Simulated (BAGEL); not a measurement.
**HF/3-21G (density fitting with cc-pvqz-jkfit) run of C4H6O (trans-Crotonaldehyde)**

What is the vertical ionisation energy of C4H6O (trans-Crotonaldehyde) at HF/3-21G (density fitting with cc-pvqz-jkfit)? 

The results are computed with BAGEL 1.2.2.

### Step 1. The system as given

C4H6O has 11 atoms, charge 0, and is taken as a singlet. As SMILES, `C/C=C/C=O`. The shape is that of a PBE0-D4/def2-TZVP optimisation. This is one conformer, not always the lowest.

Bond lengths: C1–C2 1.483 Å, C2–C3 1.334 Å, C3–C4 1.461 Å, C4–O5 1.206 Å, C1–H6 1.090 Å, C1–H7 1.095 Å, C1–H8 1.095 Å, C2–H9 1.090 Å, C3–H10 1.086 Å, C4–H11 1.113 Å. Some angles: C1–C2–C3 125.9°, C2–C3–C4 120.6°, C3–C4–O5 124.8°, C1–C2–H9 116.5°, C3–C2–H9 117.6°, C2–C1–H6 111.9°, C2–C1–H7 110.5°, C2–C1–H8 110.6°, C2–C3–H10 122.2°, C4–C3–H10 117.2°.

### Step 2. A single-point energy at HF/3-21G (density fitting with cc-pvqz-jkfit)

Contents of input.json:

```json
{ "bagel": [

{
  "title": "molecule",
  "basis": "3-21g",
  "df_basis": "cc-pvqz-jkfit",
  "angstrom": true,
  "geometry": [
    { "atom": "C", "xyz": [   -0.432600,    0.400540,    1.653910 ] },
    { "atom": "C", "xyz": [   -0.156130,   -0.285030,    0.368750 ] },
    { "atom": "C", "xyz": [    0.273040,    0.298030,   -0.751310 ] },
    { "atom": "C", "xyz": [    0.508950,   -0.492070,   -1.956960 ] },
    { "atom": "O", "xyz": [    0.895640,   -0.044370,   -3.007470 ] },
    { "atom": "H", "xyz": [   -0.242970,    1.472560,    1.592200 ] },
    { "atom": "H", "xyz": [   -1.473330,    0.245560,    1.955970 ] },
    { "atom": "H", "xyz": [    0.185400,   -0.019180,    2.454080 ] },
    { "atom": "H", "xyz": [   -0.321000,   -1.362490,    0.346010 ] },
    { "atom": "H", "xyz": [    0.461820,    1.365990,   -0.812910 ] },
    { "atom": "H", "xyz": [    0.301180,   -1.579560,   -1.842250 ] }
  ]
},
{ "title": "hf" },
{ "title": "print", "file": "orbitals.molden", "orbitals": true }

]}
```

Started as:

```sh
$ BAGEL_NUM_THREADS=1 BAGEL input.json > input.out
```

The program printed:

```text
* using 1 threads per process

  ===============================================================
  ===============================================================

  *** Geometry ***

  { "atom" : "C", "xyz" : [     -0.817496,      0.756911,      3.125437 ] },
  { "atom" : "C", "xyz" : [     -0.295043,     -0.538629,      0.696837 ] },
  { "atom" : "C", "xyz" : [      0.515971,      0.563195,     -1.419770 ] },
  { "atom" : "C", "xyz" : [      0.961776,     -0.929878,     -3.698118 ] },
  { "atom" : "O", "xyz" : [      1.692514,     -0.083847,     -5.683295 ] },
  { "atom" : "H", "xyz" : [     -0.459147,      2.782735,      3.008822 ] },
  { "atom" : "H", "xyz" : [     -2.784190,      0.464041,      3.696248 ] },
  { "atom" : "H", "xyz" : [      0.350355,     -0.036245,      4.637539 ] },
  { "atom" : "H", "xyz" : [     -0.606602,     -2.574733,      0.653864 ] },
  { "atom" : "H", "xyz" : [      0.872713,      2.581347,     -1.536177 ] },
  { "atom" : "H", "xyz" : [      0.569148,     -2.984936,     -3.481348 ] },

  Number of auxiliary basis functions:      836

  Since a DF basis is specified, we compute 2- and 3-index integrals:
    o Being stored without compression. Storage requirement is 0.022 GB

  Number of basis functions:       57
  Number of electrons      :       38

    * METHOD: MOLECULE                             0.71

  *** RHF ***

  === Nuclear Repulsion ===
   153.8465702914

      * DIIS with orbital gradients will be used.

  === RHF iteration (3-21g) ===
      0       -228.34750981          0.02370429           0.08
      1       -228.44413328          0.01748843           0.08
      2       -228.51014483          0.00251599           0.08
      3       -228.51312520          0.00076518           0.08
      4       -228.51348065          0.00031500           0.08
      5       -228.51359025          0.00011755           0.08
      6       -228.51359905          0.00005729           0.08
      7       -228.51360066          0.00001157           0.08
      8       -228.51360075          0.00000351           0.08
      9       -228.51360076          0.00000088           0.08
     10       -228.51360076          0.00000031           0.08
     11       -228.51360076          0.00000012           0.08
     12       -228.51360076          0.00000006           0.08
     13       -228.51360076          0.00000003           0.08
     14       -228.51360076          0.00000001           0.08
    * SCF iteration converged.

    * Permanent dipole moment:
           (    0.501247,     0.294067,    -1.513807) a.u.

    * METHOD: HF                                   1.31

    * METHOD: PRINT                                0.01

  ===============================================================
```

Run time: 2.2 s. Hardware: 1 thread of Arm Neoverse V1, shared host; peak memory 0.12 GiB.

### Step 3. The doublet cation at the same level

Contents of input.json:

```json
{ "bagel" : [

{
  "title" : "molecule",
  "basis" : "3-21g",
  "df_basis" : "cc-pvqz-jkfit",
  "angstrom" : true,
  "geometry" : [
    { "atom" : "C", "xyz" : [   -0.432600,    0.400540,    1.653910 ] },
    { "atom" : "C", "xyz" : [   -0.156130,   -0.285030,    0.368750 ] },
    { "atom" : "C", "xyz" : [    0.273040,    0.298030,   -0.751310 ] },
    { "atom" : "C", "xyz" : [    0.508950,   -0.492070,   -1.956960 ] },
    { "atom" : "O", "xyz" : [    0.895640,   -0.044370,   -3.007470 ] },
    { "atom" : "H", "xyz" : [   -0.242970,    1.472560,    1.592200 ] },
    { "atom" : "H", "xyz" : [   -1.473330,    0.245560,    1.955970 ] },
    { "atom" : "H", "xyz" : [    0.185400,   -0.019180,    2.454080 ] },
    { "atom" : "H", "xyz" : [   -0.321000,   -1.362490,    0.346010 ] },
    { "atom" : "H", "xyz" : [    0.461820,    1.365990,   -0.812910 ] },
    { "atom" : "H", "xyz" : [    0.301180,   -1.579560,   -1.842250 ] }
  ]
},
{
  "title" : "uhf",
  "charge" : 1,
  "nopen" : 1
},
{
  "title" : "print",
  "file" : "orbitals.molden",
  "orbitals" : true
}

]}
```

Started as:

```sh
$ BAGEL_NUM_THREADS=1 BAGEL input.json > input.out
```

The program printed:

```text
* using 1 threads per process

  ===============================================================
  ===============================================================

  *** Geometry ***

  { "atom" : "C", "xyz" : [     -0.817496,      0.756911,      3.125437 ] },
  { "atom" : "C", "xyz" : [     -0.295043,     -0.538629,      0.696837 ] },
  { "atom" : "C", "xyz" : [      0.515971,      0.563195,     -1.419770 ] },
  { "atom" : "C", "xyz" : [      0.961776,     -0.929878,     -3.698118 ] },
  { "atom" : "O", "xyz" : [      1.692514,     -0.083847,     -5.683295 ] },
  { "atom" : "H", "xyz" : [     -0.459147,      2.782735,      3.008822 ] },
  { "atom" : "H", "xyz" : [     -2.784190,      0.464041,      3.696248 ] },
  { "atom" : "H", "xyz" : [      0.350355,     -0.036245,      4.637539 ] },
  { "atom" : "H", "xyz" : [     -0.606602,     -2.574733,      0.653864 ] },
  { "atom" : "H", "xyz" : [      0.872713,      2.581347,     -1.536177 ] },
  { "atom" : "H", "xyz" : [      0.569148,     -2.984936,     -3.481348 ] },

  Number of auxiliary basis functions:      836

  Since a DF basis is specified, we compute 2- and 3-index integrals:
    o Being stored without compression. Storage requirement is 0.022 GB

  Number of basis functions:       57
  Number of electrons      :       38

    * METHOD: MOLECULE                             0.73

  *** Open-shell HF ***

  === Nuclear Repulsion ===
   153.8465702914

      * DIIS with orbital gradients will be used.

  === UHF iteration (3-21g) ===
      0       -227.97406919          0.04922047           0.16
      1       -228.06760061          0.04309781           0.16
      2       -228.10419255          0.03677094           0.16
      3       -228.17888768          0.00237016           0.16
      4       -228.18191158          0.00118232           0.16
      5       -228.18375554          0.00080098           0.16
      6       -228.18589020          0.00066882           0.16
      7       -228.18789251          0.00060178           0.16
      8       -228.19119557          0.00028907           0.16
      9       -228.19125709          0.00010133           0.16
[... 15 lines of this table left out ...]
     25       -228.19131118          0.00000005           0.16
     26       -228.19131118          0.00000003           0.16
     27       -228.19131118          0.00000001           0.16
     28       -228.19131118          0.00000001           0.16
    * SCF iteration converged.

    * S^2 (UHF) is 0.9865

    * Permanent dipole moment:
           (    0.617061,     0.267601,    -1.913623) a.u.

    * METHOD: UHF                                  4.78

    * METHOD: PRINT                                0.01

  ===============================================================
```

Run time: 5.7 s. Hardware: 1 thread of Arm Neoverse V1, shared host; peak memory 0.12 GiB.

### Step 4. Summary of results

At HF/3-21G (density fitting with cc-pvqz-jkfit):

| quantity | value |
| --- | --- |
| singlet C4H6O: total energy | -228.51360 Eh |
| singlet C4H6O: dipole moment | 4.12 D |
| singlet C4H6O: HOMO energy | -10.24 eV |
| singlet C4H6O: LUMO energy | 2.80 eV |
| singlet C4H6O: HOMO–LUMO gap | 13.04 eV |
| doublet cation: total energy | -228.19131 Eh |
| doublet cation: ⟨S²⟩ | 0.987 |
| vertical ionisation energy (to the doublet cation) | 8.770 eV |

In words: Removing an electron at fixed nuclei costs 8.77 eV (846 kJ/mol). −ε(HOMO) before ionisation, 10.24 eV, is 1.47 eV above this ionisation energy. ⟨S²⟩ (doublet cation) is 0.99 where a pure doublet has 0.75: the reference is spin-contaminated.
